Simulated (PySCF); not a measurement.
Gas-phase reaction: 2 H2CSiH2 + 2 C4H6 (cyclic) = 2 H3SiCCH + 3 C2H4

Method: PySCF energies plus ideal-gas RRHO corrections (1 bar). † marks an energy on the PBE0/def2-TZVP geometry and frequencies; other levels use their own. 6-31G* has spherical d functions here. All species are closed-shell singlets. B3LYP is the form with VWN-RPA correlation. H2CSiH2: computed as isolated molecules; such fragments, hydroxides, amides, oligomers or adducts are transient or little studied in the gas. The harmonic model lacks anharmonicity and excited electronic states, which grow with temperature; levels with a mode under 35 cm⁻¹ are left out.

ΔH° and ΔS° at 298 K: B3LYP/6-31G* -50 kJ, 179 J/K; HF/def2-TZVP† -200 kJ, 180 J/K; PBE/def2-SVP 36 kJ, 178 J/K; PBE/def2-TZVP† -15 kJ, 180 J/K; LDA/def2-TZVP† 99 kJ, 180 J/K; ωB97M-V/def2-TZVP† -63 kJ, 180 J/K.

Q: With the heat capacities included, give log10 K (1 bar) at 600, 1200, 1600, 1800, 2000 K from B3LYP/6-31G*, HF/def2-TZVP†, PBE/def2-SVP, PBE/def2-TZVP†, LDA/def2-TZVP†, ωB97M-V/def2-TZVP†.

A: 
```
T (K)  B3LYP/6-31G*  HF/def2-TZVP†  PBE/def2-SVP  PBE/def2-TZVP†  LDA/def2-TZVP†  ωB97M-V/def2-TZVP†
-----  ------------  -------------  ------------  --------------  --------------  ------------------
600            13.9           27.0           6.4            10.9             1.0                15.1
1200           11.9           18.4           8.0            10.3             5.4                12.4
1600           11.3           16.2           8.4            10.1             6.5                11.7
1800           11.1           15.4           8.5            10.1             6.8                11.5
2000           10.9           14.8           8.5            10.0             7.0                11.3
```
